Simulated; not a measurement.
# CH4BSi with multiplicity 2: molecular dynamics, part 2 of 2

The plan is to follow the molecule's vibrations and see whether its bonds hold. The start is relaxed first. Runs: 150 steps of 0.25 fs at constant energy, with velocities drawn for 700 K; 150 steps of 0.5 fs under a Nosé-Hoover thermostat at 300 K. SMILES of the start: B[C]=[SiH2].

UKS B3LYP/def2-SVP. The steps go on from the part before.

## (7) Run 2

150 steps of 0.5 fs under a Nosé-Hoover thermostat at 300 K, starting from the last frame of an earlier run, with new velocities.

Input file input.yaml:

```yaml
crystal:
  periodic: [false, false, false]
  atoms:
    - { symbol: B, position_ang: [-1.214741, -0.225835, -0.890561] }
    - { symbol: C, position_ang: [-0.140028, 0.193745, -0.088797] }
    - { symbol: Si, position_ang: [1.213431, 0.104679, 0.867705] }
    - { symbol: H, position_ang: [-2.274529, -0.296612, -0.250961] }
    - { symbol: H, position_ang: [-1.034992, -0.493628, -2.076338] }
    - { symbol: H, position_ang: [1.199299, -0.697612, 2.161146] }
    - { symbol: H, position_ang: [2.457109, 0.869967, 0.663168] }
magnetization:
  spin_polarized: true
  initial_magnetization: 1
basis:
  gaussian: { orbitals: def2-SVP }
hamiltonian:
  xc: b3lyp
md:
  timestep: 0.5
  n_steps: 150
  ensemble: nvt_nose_hoover
  temperature: 300.0
  initial_velocities: maxwell_boltzmann
  seed: 984750
  nose_hoover: { tau: 50.0, chain_length: 3 }
```

Started as:

```console
> dft run input.yaml --threads 1 --pin off --max-ram 2048MiB --backend cpu --events-out ev --progress --plain --runs-dir out
```

The log of the run, cut to the lines that bear on the results:

```text
Warning: RAYON_NUM_THREADS=1 ignored (pool sized by the plan → 1); use --threads N
[...]
Functional definition: B3LYP
[...]
721 factors; integrals over basis functions are off by at most 3.8e-4 eV
[...]
mean field -9649.10300184 eV, -354.5979949207 hartree, gradient 2.2e-5 eV, S^2 0.754872; 0 other end points of the search recorded, 0 dependent functions left out
[...]
reference -9649.10324208 eV, -354.5980037495 hartree; 15, 14 occupied and 51, 52 virtual orbitals, 721 factors
md step     0: t =     0.00 fs  T =   300.0 K  F+E_penalty+E_count = -9649.10300184 eV  E_kin = 0.193890 eV  conserved = -9648.90911184 eV  (32 SCF iters)
[...]
md step    18: t =     9.00 fs  T =   337.0 K  F+E_penalty+E_count = -9649.12524988 eV  E_kin = 0.217786 eV  conserved = -9648.90869178 eV  (32 SCF iters)
[...]
md step    36: t =    18.00 fs  T =   219.4 K  F+E_penalty+E_count = -9649.04821831 eV  E_kin = 0.141769 eV  conserved = -9648.90837885 eV  (31 SCF iters)
[...]
md step    54: t =    27.00 fs  T =   272.7 K  F+E_penalty+E_count = -9649.08222202 eV  E_kin = 0.176267 eV  conserved = -9648.90910681 eV  (33 SCF iters)
[...]
md step    72: t =    36.00 fs  T =   415.9 K  F+E_penalty+E_count = -9649.16971656 eV  E_kin = 0.268819 eV  conserved = -9648.90870973 eV  (32 SCF iters)
md step    73: t =    36.50 fs  T =   408.0 K  F+E_penalty+E_count = -9649.16419059 eV  E_kin = 0.263660 eV  conserved = -9648.90857894 eV  (32 SCF iters)
md step    74: t =    37.00 fs  T =   403.7 K  F+E_penalty+E_count = -9649.16111678 eV  E_kin = 0.260895 eV  conserved = -9648.90848638 eV  (31 SCF iters)
```

## (8) The output, continued: dynamics from the last frame of an earlier run

Output, continued, cut to the lines that bear on the results:

```text
md step    75: t =    37.50 fs  T =   405.3 K  F+E_penalty+E_count = -9649.16193793 eV  E_kin = 0.261951 eV  conserved = -9648.90845048 eV  (31 SCF iters)
[...]
md step    94: t =    47.00 fs  T =   314.3 K  F+E_penalty+E_count = -9649.10364553 eV  E_kin = 0.203118 eV  conserved = -9648.90883454 eV  (31 SCF iters)
[...]
md step   113: t =    56.50 fs  T =   545.3 K  F+E_penalty+E_count = -9649.25816760 eV  E_kin = 0.352403 eV  conserved = -9648.90873162 eV  (38 SCF iters)
[...]
md step   132: t =    66.00 fs  T =   341.8 K  F+E_penalty+E_count = -9649.14522187 eV  E_kin = 0.220893 eV  conserved = -9648.90884387 eV  (30 SCF iters)
[...]
md step   149: t =    74.50 fs  T =   254.7 K  F+E_penalty+E_count = -9649.10749191 eV  E_kin = 0.164583 eV  conserved = -9648.90879856 eV  (35 SCF iters)
[...]
md step   150: t =    75.00 fs  T =   244.4 K  F+E_penalty+E_count = -9649.10179531 eV  E_kin = 0.157951 eV  conserved = -9648.90869185 eV  (45 SCF iters)
Total energy: -9649.10203836 eV, -354.5979595136 hartree
Atom 0 at    -1.359468    -0.110207    -0.962835 Å, force    -0.015226    -0.027766    -0.644086 eV/Å
Atom 1 at    -0.089854    -0.128242    -0.169303 Å, force     0.652360     0.508535     0.817508 eV/Å
Atom 2 at     1.263591     0.168107     0.943166 Å, force    -1.784089    -1.050781    -0.737113 eV/Å
Atom 3 at    -2.480503    -0.163495    -0.478039 Å, force     0.309361    -0.000130     0.410203 eV/Å
Atom 4 at    -1.515529    -0.046489    -2.217420 Å, force     0.713859    -0.059147     0.906696 eV/Å
Atom 5 at     1.505410    -0.591219     2.242982 Å, force    -0.218878     0.281476    -0.588628 eV/Å
Atom 6 at     2.394182     1.012758     0.581358 Å, force     0.342613     0.347813    -0.164580 eV/Å
Dipole moment:     0.441693     0.096759     0.355382 e Å
```

It took 3.6 min on 1 thread of Intel Xeon 6975P-C (Granite Rapids), shared host; peak memory 0.17 GiB.

## (9) What the atoms did

The trajectory, every 8 steps (energies from step 0):

```tsv
time (fs)	T (K)	potential energy change (meV/atom)	conserved energy change (meV/atom)
0.0	300	0.0	0.00
4.0	161	13.0	0.14
8.0	354	-4.8	0.02
12.0	368	-6.0	0.06
16.0	294	0.9	0.07
20.0	271	2.9	-0.01
24.0	146	14.7	0.12
28.0	294	1.1	-0.02
32.0	313	-0.4	0.06
36.0	416	-9.5	0.06
40.0	480	-15.3	0.01
44.0	342	-2.5	0.09
48.0	301	1.1	0.05
52.0	391	-7.3	0.07
56.0	551	-22.6	0.04
60.0	475	-16.6	0.03
64.0	322	-3.6	0.08
68.0	333	-5.9	0.03
72.0	281	-2.3	0.04
75.0	244	0.2	0.06
```

time (fs), T (K) and a bar:
```
      0.0        300 ###########
      3.5        150 
      6.5        332 ##############
     10.0        324 #############
     13.0        405 ###################
     16.5        257 ########
     19.5        263 ########
     23.0        166 #
     26.0        220 #####
     29.5        260 ########
     32.5        346 ###############
     36.0        416 ####################
     39.0        446 ######################
     42.5        418 ####################
     45.5        323 #############
     49.0        289 ##########
     52.0        391 ##################
     55.5        555 ##############################
     58.5        522 ############################
     62.0        370 ################
     65.0        329 #############
     68.5        322 #############
     71.5        281 ##########
     75.0        244 #######
```

## (10) Snapshots as a file

Positions (Å) and forces (eV/Å):

```xyz
7
time_fs=9.5 T=329 dE=-0.0166
B    -1.237   -0.245   -0.864   -0.709   -0.410   -1.733
C    -0.124    0.243   -0.105   -0.604    0.053   -0.239
Si    1.212    0.098    0.878    1.952    0.662    0.384
H    -2.392   -0.346   -0.451    0.422   -0.051   -0.192
H    -0.942   -0.574   -2.076   -0.549    0.325    1.150
H     1.259   -0.769    2.057    0.055   -0.137    0.380
H     2.495    0.880    0.589   -0.566   -0.442    0.250
7
time_fs=19.0 T=248 dE=0.0358
B    -1.306   -0.272   -0.903    1.516    0.707    0.361
C    -0.138    0.292   -0.129   -0.496   -1.036    0.224
Si    1.250    0.097    0.907   -1.290   -0.071   -0.718
H    -2.447   -0.442   -0.660   -0.667    0.070    0.833
H    -1.090   -0.621   -2.016    0.396   -0.067   -0.745
H     1.343   -0.813    2.069   -0.135    0.006    0.158
H     2.481    0.794    0.620    0.675    0.392   -0.113
7
time_fs=28.0 T=294 dE=0.0075
B    -1.316   -0.270   -0.941    0.324    0.451    1.161
C    -0.176    0.279   -0.137    1.337   -0.825    0.965
Si    1.267    0.100    0.916   -1.463    0.023   -1.025
H    -2.441   -0.431   -0.469    0.372    0.095   -0.130
H    -1.098   -0.591   -2.066    0.001   -0.067   -0.555
H     1.330   -0.798    2.139   -0.155    0.386   -0.429
H     2.582    0.784    0.658   -0.416   -0.063    0.013
7
time_fs=37.5 T=405 dE=-0.0589
B    -1.277   -0.238   -0.936   -0.113   -0.005   -0.108
C    -0.142    0.208   -0.094   -0.001   -0.314   -0.694
Si    1.241    0.107    0.893    0.406    0.516   -0.407
H    -2.333   -0.374   -0.272    0.401   -0.021   -0.797
H    -1.161   -0.497   -2.187   -0.270    0.297    1.389
H     1.210   -0.659    2.125    0.055   -0.325    0.602
H     2.555    0.824    0.675   -0.477   -0.148    0.015
7
time_fs=47.0 T=314 dE=-0.0006
B    -1.228   -0.190   -0.890   -1.681   -0.412   -1.647
C    -0.105    0.113   -0.094   -0.200    0.245   -0.717
Si    1.218    0.116    0.874    0.987   -0.468    2.123
H    -2.295   -0.365   -0.393   -0.609   -0.006    0.484
H    -1.320   -0.333   -2.104    0.454    0.077    0.167
H     1.142   -0.555    2.219    0.228    0.082   -0.274
H     2.414    0.886    0.659    0.821    0.483   -0.136
7
time_fs=56.0 T=551 dE=-0.1582
B    -1.304   -0.166   -0.913    0.049   -0.005    0.712
C    -0.085    0.033   -0.138   -0.255   -0.085    0.098
Si    1.234    0.126    0.900    0.968    0.677    0.472
H    -2.371   -0.318   -0.383   -0.278    0.021    0.114
H    -1.224   -0.169   -2.073   -0.099   -0.080   -1.332
H     1.234   -0.469    2.272    0.102   -0.046   -0.209
H     2.439    1.021    0.621   -0.487   -0.482    0.145
7
time_fs=65.5 T=336 dE=-0.0371
B    -1.395   -0.147   -0.961    1.254    0.275    0.661
C    -0.076   -0.051   -0.174   -0.418    0.001    0.614
Si    1.266    0.146    0.938   -1.228    0.265   -1.603
H    -2.504   -0.229   -0.372    0.864    0.022   -0.594
H    -1.244   -0.053   -2.188   -0.472   -0.170    0.519
H     1.398   -0.464    2.254   -0.039   -0.373    0.444
H     2.409    1.031    0.610    0.037   -0.019   -0.042
7
time_fs=75.0 T=244 dE=0.0012
B    -1.359   -0.110   -0.963   -0.015   -0.028   -0.644
C    -0.090   -0.128   -0.169    0.652    0.508    0.818
Si    1.264    0.168    0.943   -1.784   -1.051   -0.737
H    -2.481   -0.164   -0.478    0.309    0.000    0.410
H    -1.516   -0.046   -2.217    0.714   -0.059    0.907
H     1.505   -0.591    2.243   -0.219    0.281   -0.589
H     2.394    1.013    0.581    0.343    0.348   -0.165
```

Reading of run 2. The conserved energy strays from its start by at most 0.15 meV/atom, 0.5 % of the mean kinetic energy, which is good for a step of 0.5 fs. The bonds all hold.

## (11) Outcome

The summary covers parts 1 to 2.

| quantity | value |
| --- | --- |
| relaxation of the start | 4 moves, 0.139 eV lower |
| run 1: length | 150 steps of 0.25 fs |
| run 1: temperature, first and last step | 700 and 304 K |
| run 1: temperature, second half | mean 355 K, from 211 to 499 K |
| run 1: potential energy, second half | +32 meV/atom from this run's first step |
| run 1: largest change of the total energy | 0.06 meV/atom |
| run 1: bonds formed or broken | 0 |
| run 2: length | 150 steps of 0.5 fs |
| run 2: temperature, first and last step | 300 and 244 K |
| run 2: temperature, second half | mean 382 K, from 244 to 555 K |
| run 2: potential energy, second half | -8 meV/atom from this run's first step |
| run 2: largest change of the conserved energy | 0.15 meV/atom |
| run 2: bonds formed or broken | 0 |

**Reading.** Mean temperatures of the second halves: 355 K, 382 K. No bond formed or broke in any run. Averages from a run of 75 fs with 7 atoms are rough. The nuclei move classically, without zero-point motion, which matters most for hydrogen.
